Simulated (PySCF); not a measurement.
# NaC (quartet): the SCF solver's settings

The same problem is solved with other solver options, one edit a run.

Method: method and basis as typed in the scripts; program: PySCF 2.14.0.

3 further runs of the same task are left out: 1 for a known fault of the program, 2 that didn't finish.

## 1. The starting structure

NaC (quartet): 2 atoms, charge 0, spin multiplicity 4.

Bond lengths: Na1–C2 2.399 Å.

## 2. Base script

Contents of input.py:

```python
from pyscf import gto, scf, cc

mol = gto.M(
    atom='Na 0 0 0; C 0 0 2.399',
    basis='pcseg-2',
    charge=0,
    spin=3,
    verbose=3,
)
mf = scf.UHF(mol)
mf = mf.density_fit(auxbasis='def2-universal-jkfit')
mf.kernel()
mycc = cc.CCSD(mf, frozen=2)
mycc.kernel()
mycc.ccsd_t()
mf.dip_moment()
print('orbital energies (hartree):', [e[max(0, n-3):n+3].round(4) for e, n in zip(mf.mo_energy, mol.nelec)])
```

Command:

```bash
$ OMP_NUM_THREADS=1 python input.py
```

Its log is not repeated here.

In short: E(SCF) = -199.582019 Eh, E(CCSD) − E(SCF) = -0.12317 Eh, (T) = -0.00400 Eh, ⟨S²⟩ = 3.756, μ = 9.22 D (of the SCF density).

The bond length is a typed value, not an optimised one. The quartet is typed in the script; nothing here shows that it is the ground state.

## 3. Damping 0.5

Edit 1 changes damping: none → 0.5.

input.py: that of step 2 with these lines changed.

```diff
@@ -11,2 +11,4 @@
 mf = mf.density_fit(auxbasis='def2-universal-jkfit')
+mf.damp = 0.5
+mf.diis_start_cycle = 8
 mf.kernel()
```

Command:

```bash
$ OMP_NUM_THREADS=1 python input.py
```

The log of the run:

```text
converged SCF energy = -199.582019269946  <S^2> = 3.7555891  2S+1 = 4.0027936
E(UCCSD) = -199.7051885107364  E_corr = -0.1231692407907358
UCCSD(T) correction = -0.00399548431657228
Dipole moment(X, Y, Z, Debye):  0.00000, -0.00000, -9.22161
orbital energies (hartree): [array([-0.2896, -0.2813, -0.2813, -0.0149,  0.0568,  0.0568]), array([-1.5396, -1.5369, -0.4144, -0.0151,  0.0541,  0.0541])]
```

Run time: 13 s. Hardware: 1 thread of Arm Neoverse V1, shared host.

This run: E(SCF) = -199.582019 Eh (no change), E(CCSD) − E(SCF) = -0.12317 Eh, (T) = -0.00400 Eh, ⟨S²⟩ = 3.756, μ = 9.22 D (of the SCF density).

The script also starts DIIS later, which adds to the count of cycles.

## 4. Second-order solver on

Edit 2 changes second-order solver: off → on.

input.py: that of step 2 with these lines changed.

```diff
@@ -11,2 +11,3 @@
 mf = mf.density_fit(auxbasis='def2-universal-jkfit')
+mf = mf.newton()
 mf.kernel()
```

Command:

```bash
$ OMP_NUM_THREADS=1 python input.py
```

The log of the run:

```text
converged SCF energy = -199.58201926997  <S^2> = 3.7555896  2S+1 = 4.0027938
E(UCCSD) = -199.7051885141032  E_corr = -0.1231692441332748
UCCSD(T) correction = -0.00399548379621265
Dipole moment(X, Y, Z, Debye): -0.00000,  0.00000, -9.22154
orbital energies (hartree): [array([-0.2896, -0.2813, -0.2813, -0.0149,  0.0568,  0.0568]), array([-1.5396, -1.5369, -0.4144, -0.0151,  0.0541,  0.0541])]
```

It took 14 s on 1 thread of Arm Neoverse V1, shared host.

Result: E(SCF) = -199.582019 Eh (no change), E(CCSD) − E(SCF) = -0.12317 Eh, (T) = -0.00400 Eh, ⟨S²⟩ = 3.756, μ = 9.22 D (of the SCF density).

## 5. DIIS space 20

Edit 3 changes DIIS space: default → 20.

input.py: that of step 2 with these lines changed.

```diff
@@ -11,2 +11,3 @@
 mf = mf.density_fit(auxbasis='def2-universal-jkfit')
+mf.diis_space = 20
 mf.kernel()
```

Command:

```bash
$ OMP_NUM_THREADS=1 python input.py
```

The log of the run:

```text
converged SCF energy = -199.58201926993  <S^2> = 3.7555896  2S+1 = 4.0027938
E(UCCSD) = -199.7051885140904  E_corr = -0.1231692441603204
UCCSD(T) correction = -0.00399548293193655
Dipole moment(X, Y, Z, Debye): -0.00000,  0.00000, -9.22163
orbital energies (hartree): [array([-0.2896, -0.2813, -0.2813, -0.0149,  0.0568,  0.0568]), array([-1.5396, -1.5369, -0.4144, -0.0151,  0.0541,  0.0541])]
```

Run time: 14 s. Hardware: 1 thread of Arm Neoverse V1, shared host.

Result: E(SCF) = -199.582019 Eh (no change), E(CCSD) − E(SCF) = -0.12317 Eh, (T) = -0.00400 Eh, ⟨S²⟩ = 3.756, μ = 9.22 D (of the SCF density).

## 6. Side by side

```csv
run,E(SCF) (hartree),from base (eV),"gap, α spin (eV)",SCF dipole (D),after the SCF
base,-199.582019,0,7.25,9.22,"CCSD(T) correlation -3.460 eV, core frozen"
damping 0.5,-199.582019,0.0000,7.25,9.22,"CCSD(T) correlation -3.460 eV, core frozen"
second-order solver on,-199.582019,0.0000,7.25,9.22,"CCSD(T) correlation -3.460 eV, core frozen"
DIIS space 20,-199.582019,0.0000,7.25,9.22,"CCSD(T) correlation -3.460 eV, core frozen"
```

Wall time on 1 thread of Arm Neoverse V1, shared host, start-up included: base 14 s; damping 0.5 13 s; second-order solver on 14 s; DIIS space 20 14 s.

No change of the SCF energy comes from damping 0.5 or second-order solver on or DIIS space 20.
